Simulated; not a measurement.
# SiF− (singlet): the correlation ladder at distance Si1–F2 = 1.335 Å, aug-cc-pVDZ

The task here is to estimate one member of a computed series from the others.

Program: an electronic-structure code, Gaussian basis. Level of theory: aug-cc-pVDZ, core rule «outside noble gas», up to 6 orbitals frozen. These are calculated values, not measurements.

Plan: UHF; CCSD(T) on RHF; CCSD(T) on UHF; BCCD(T) on RHF; CISD; CCSDT(Q) on RHF; CCSDT(Q) on UHF; CASSCF and MRCISD+Q, 2 electrons in 2 orbitals; CASSCF and NEVPT2, 2 electrons in 2 orbitals.

35 further runs of the same task are left out: 18 for a known fault of the program, 2 for a mislabelled method, 9 that didn't finish, 6 set aside as unsound or not needed.

### What is computed

The geometry derives from a PBE0/def2-TZVPD stationary point (not a proven minimum). One bond is set to the value named and the two fragments are kept rigid.

2 atoms, charge -1, spin multiplicity 1.

Atoms are counted from 1 here; the program's logs count them from 0.

Bond lengths: Si1–F2 1.335 Å.

The first run:

Input file in.yaml:

```yaml
crystal:
  periodic: [false, false, false]
  atoms:
    - {symbol: Si, position_ang: [0.000000, 0.000000, 0.000000]}
    - {symbol: F, position_ang: [0.000000, 0.000000, 1.335000]}
basis:
  gaussian: {orbitals: aug-cc-pVDZ}
total_charge: -1
magnetization: {spin_polarized: true, initial_magnetization: 0}
hamiltonian: {xc: hf}
output: {orbitals: {seedname: orbitals}}
```

The run is started by

```bash
$ dft run in.yaml --threads 1 --pin off --events-out ev --progress --plain --max-ram 2393MiB
```

Steps of the session up to this table: UHF; CCSD(T) on RHF; CCSD(T) on UHF; BCCD(T) on RHF; CISD; CCSDT(Q) on RHF; CCSDT(Q) on UHF; CASSCF and MRCISD+Q, 2 electrons in 2 orbitals; CASSCF and NEVPT2, 2 electrons in 2 orbitals.

One table of the session follows, with a row left open; its other results are not shown here.

```
   method  from RCCSDT(Q) (meV)
      RHF               +8623.8
      UHF               +7714.8
     RMP2                +972.6
     UMP2                +490.7
     CISD               +1141.8
    RCCSD                +400.1
    UCCSD                 -44.2
 RCCSD(T)                     ?
 UCCSD(T)                -267.6
  BCCD(T)                +160.7
   RCCSDT                 +69.0
   UCCSDT                -433.0
RCCSDT(Q)                     0
UCCSDT(Q)                -506.2
```

**Question.** Estimate the row for RCCSD(T).

The run gave: from RCCSDT(Q) (meV): +164.6. In the column «from RCCSDT(Q) (meV)» it lies between BCCD(T) (+160.7) and RCCSD (+400.1).

Among the levels timed on like hardware and quicker than the yardstick, those that no quicker one beats, quickest first: BCCD(T) (1.2 s, +160.7 meV).

Left out of the table: CASSCF pair, NEVPT2 pair, MRCISD pair, MRCISD+Q pair (the active space lost an orbital or holds another state than full CI finds).

Limits of these values: The determinant is far from a pure spin state, so its energy mixes those of several spin states (harmless only where they are near-degenerate, as at dissociation). The report flags that the cluster equations may have other roots. The program flags UCCSD(T), RCCSDT(Q), UCCSDT(Q) as in doubt, so the zero of the table is itself unsure. Warnings: restricted reference is unstable; spin contamination. Restricted and unrestricted rows rest on different reference determinants; where their highest levels disagree by more than a few hundredths of an eV, they describe different states and don't form one ladder. Warnings in the runs' records: large difference, passed over end, other roots.

Cost: 9 timed runs behind this (inputs of 2 atoms) took 1.2 to 67 s of wall time each (median 1.9 s), on one thread of Arm Neoverse V2. Of these: BCCD(T)/aug-cc-pVDZ, 1.2 s; CCSD(T)/aug-cc-pVDZ (2 runs), 2 to 15 s each; CCSDT(Q)/aug-cc-pVDZ (2 runs), 16 to 67 s each. Each time covers all that its run computed. The hosts were shared, so the times are rough. The program was a development build.
